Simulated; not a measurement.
**C3H7O: single point in a Gaussian basis, by script**

A script is to give a single point in a Gaussian basis; the system is C3H7O. SMILES: [CH2]COC.

Program: an electronic-structure code through its Python package. Level of theory: CAM-B3LYP/cc-pVDZ. These are calculated values, not measurements.

## Step 1: The system

Bond lengths: C1–C2 1.422 Å, C2–O3 1.406 Å, O3–C4 1.477 Å, C1–H5 1.108 Å, C1–H6 1.149 Å, C2–H7 1.114 Å, C2–H8 1.052 Å, C4–H9 1.016 Å, C4–H10 1.080 Å, C4–H11 1.163 Å. Angles (14 of 16 angles, heavy atoms first): C1–C2–O3 105.3°, C2–O3–C4 112.5°, C1–C2–H7 110.5°, C1–C2–H8 111.7°, O3–C2–H7 109.8°, O3–C2–H8 109.2°, C2–C1–H5 124.4°, C2–C1–H6 121.1°, O3–C4–H9 110.7°, O3–C4–H10 111.4°, O3–C4–H11 104.5°, H7–C2–H8 110.1°, H5–C1–H6 113.9°, H9–C4–H10 113.5°.

The script holds or builds the structure itself.

## Step 2: The code

energy_c3h7o.py

```python
"""Single point of C3H7O."""

import json
import warnings

import dft
import numpy as np

warnings.simplefilter("ignore", dft.DeckWarning)

geometry_ang = [
    ("C", (-1.1468, 1.3322, -0.6562)),
    ("C", (-0.5158, 0.3958, 0.2084)),
    ("O", (0.4558, -0.2434, -0.582)),
    ("C", (1.2807, -1.193, 0.1923)),
    ("H", (-1.1368, 1.2682, -1.7627)),
    ("H", (-1.8549, 2.1371, -0.2429)),
    ("H", (-0.0251, 0.92, 1.0603)),
    ("H", (-1.1959, -0.3209, 0.5688)),
    ("H", (1.9623, -1.6488, -0.4075)),
    ("H", (1.7186, -0.7199, 1.059)),
    ("H", (0.5231, -1.9843, 0.5832)),
]
c3h7o = dft.Crystal.molecule()
for symbol, xyz in geometry_ang:
    c3h7o = c3h7o.atom(symbol, xyz)

model = (
    c3h7o.calculation()
    .basis(gaussian="cc-pVDZ")
    .functional("CAM-B3LYP")
    .spin("collinear", total=1)
    .forces()
)
outcome = model.run(threads=1)
r = outcome.report

print("reference energy %16.6f eV" % r["reference_energy_ev"])
print("total energy     %16.6f eV" % r["free_energy_ev"])
print("occupied (up, down):", r["n_occupied"], " virtual:", r["n_virtual"], " frozen:", r["n_frozen"])

state = r["mean_field"]["state"]
print(f"mean field: {state['energy']['hartree']:.7f} Ha, <S^2> = {abs(state['spin_squared']):.4f}, stability: {state.get('stability', {}).get('kind')}")

symbols = [site.symbol for site in c3h7o.cartesian_sites]
forces = np.array(r["forces_ev_ang"])
print("largest force", round(float(np.linalg.norm(forces, axis=1).max()), 4), "eV/A, rms", round(float(np.sqrt((forces ** 2).mean())), 4))

charges = r["charge_distribution"]
dipole = np.array(charges["dipole_moment_e_ang"]) * 4.803205
print("dipole (D): {:.3f} {:.3f} {:.3f}, length {:.3f}".format(*dipole, np.linalg.norm(dipole)))
print("atom  Mulliken   Lowdin")
for symbol, m, l in zip(symbols, charges["mulliken_charges_e"], charges["lowdin_charges_e"]):
    print(f"{symbol:4s} {m:9.3f} {l:8.3f}")
with open("c3h7o.json", "w") as handle:
    json.dump({k: r[k] for k in ("free_energy_ev", "reference_energy_ev", "n_occupied", "n_virtual")}, handle, indent=1)
```

## Step 3: Running it

Command:

```sh
$ python energy_c3h7o.py
```

What it wrote:

```text
reference energy     -5266.860952 eV
total energy         -5266.860952 eV
occupied (up, down): [17, 16]  virtual: [74, 75]  frozen: 0
mean field: -193.5535700 Ha, <S^2> = 0.7541, stability: minimum
largest force 5.9913 eV/A, rms 1.6779
dipole (D): 0.059 -0.536 1.305, length 1.413
atom  Mulliken   Lowdin
C       -0.120   -0.008
C        0.185   -0.130
O       -0.349    0.146
C        0.145    0.021
H        0.048    0.007
H        0.029    0.017
H        0.011    0.007
H        0.005   -0.015
H        0.017   -0.035
H        0.016   -0.017
H        0.014    0.007
```

Wall time 6.6 s (1 thread of Arm Neoverse V1, shared host); peak memory 0.3 GiB.

File c3h7o.json afterwards:

```json
{
 "free_energy_ev": -5266.860952248433,
 "reference_energy_ev": -5266.860952248433,
 "n_occupied": [
  17,
  16
 ],
 "n_virtual": [
  74,
  75
 ]
}
```

Lines on the test bed's own set-up are left out of the output.

A comment line of the script is reworded here; the code is as run.

## Step 4: The run's own record

From the engine's report, whether the script printed it or not:

```csv
item,value
SCF cycles in all,19
orbitals,91
total energy (eV),-5266.86095
```

## Step 5: The command-line twin

The engine's input of that run, saved to a file, gives the whole log.

input.yaml

```yaml
crystal:
  periodic: [false, false, false]
  atoms:
    - { symbol: C, position_ang: [-1.1468, 1.3322, -0.6562] }
    - { symbol: C, position_ang: [-0.5158, 0.3958, 0.2084] }
    - { symbol: O, position_ang: [0.4558, -0.2434, -0.582] }
    - { symbol: C, position_ang: [1.2807, -1.193, 0.1923] }
    - { symbol: H, position_ang: [-1.1368, 1.2682, -1.7627] }
    - { symbol: H, position_ang: [-1.8549, 2.1371, -0.2429] }
    - { symbol: H, position_ang: [-0.0251, 0.92, 1.0603] }
    - { symbol: H, position_ang: [-1.1959, -0.3209, 0.5688] }
    - { symbol: H, position_ang: [1.9623, -1.6488, -0.4075] }
    - { symbol: H, position_ang: [1.7186, -0.7199, 1.059] }
    - { symbol: H, position_ang: [0.5231, -1.9843, 0.5832] }
basis:
  gaussian: { orbitals: cc-pVDZ }
hamiltonian:
  xc: cam_b3lyp
magnetization:
  spin_polarized: true
  initial_magnetization: 1.0
output:
  forces: true
```

Command:

```sh
$ dft run input.yaml --threads 1 --pin off --max-ram 4096MiB --backend cpu --events-out ev --progress --plain --runs-dir out
```

What it wrote, cut to the lines that bear on the results:

```text
Warning: RAYON_NUM_THREADS=1 ignored (pool sized by the plan → 1); use --threads N
[...]
Functional definition: CAM-B3LYP
[...]
822 factors; integrals over basis functions are off by at most 1.3e-3 eV
315 factors; integrals over basis functions are off by at most 1.0e-5 eV
[...]
mean field -5266.86084597 eV, -193.5535660828 hartree, gradient 4.2e-5 eV, S^2 0.754140; 0 other end points of the search recorded, 0 dependent functions left out
[...]
reference -5266.86095225 eV, -193.5535699886 hartree; 17, 16 occupied and 74, 75 virtual orbitals, 822 factors
Total energy: -5266.86095225 eV, -193.5535699886 hartree
Atom 0 at    -1.146800     1.332200    -0.656200 Å, force    -2.668972     3.256831    -1.155472 eV/Å
Atom 1 at    -0.515800     0.395800     0.208400 Å, force     2.625113     0.259957    -0.342853 eV/Å
Atom 2 at     0.455800    -0.243400    -0.582000 Å, force     2.074814    -1.463031     0.678417 eV/Å
Atom 3 at     1.280700    -1.193000     0.192300 Å, force    -5.727637     1.113733     1.359810 eV/Å
Atom 4 at    -1.136800     1.268200    -1.762700 Å, force     0.237914    -0.279669     0.644142 eV/Å
Atom 5 at    -1.854900     2.137100    -0.242900 Å, force     1.053597    -1.212928    -0.429518 eV/Å
Atom 6 at    -0.025100     0.920000     1.060300 Å, force    -0.229833    -0.132084     0.178762 eV/Å
Atom 7 at    -1.195900    -0.320900     0.568800 Å, force    -1.448348    -1.482379     1.132117 eV/Å
Atom 8 at     1.962300    -1.648800    -0.407500 Å, force     2.302871    -1.275297    -2.226874 eV/Å
Atom 9 at     1.718600    -0.719900     1.059000 Å, force     0.484757     0.446478     0.505130 eV/Å
Atom 10 at     0.523100    -1.984300     0.583200 Å, force     1.295724     0.768388    -0.343660 eV/Å
Dipole moment:     0.012286    -0.111666     0.271773 e Å
```

Wall time 6.1 s (1 thread of Arm Neoverse V1, shared host); peak memory 0.21 GiB.

Script and command line differ by 0.000 meV in the energy.

## Step 6: Outcome

| quantity | value |
| --- | --- |
| total energy | -5266.8610 eV |
| largest force | 5.991 eV/Å |
| dipole moment | 1.41 D |
| <S²> of the mean field (pure state) | 0.754 (0.75) |

**Reading.** Forces reach 5.99 eV/Å, so the atoms aren't at rest. Notes:
- The geometry is a force-field or estimated start, not a minimum of this method, and the basis set is short of its limit.
- The species is open-shell (spin multiplicity 2).
- The Löwdin charges here are taken after orthogonalising the functions within each atom; they differ from plain Löwdin charges, and their signs can be unphysical.
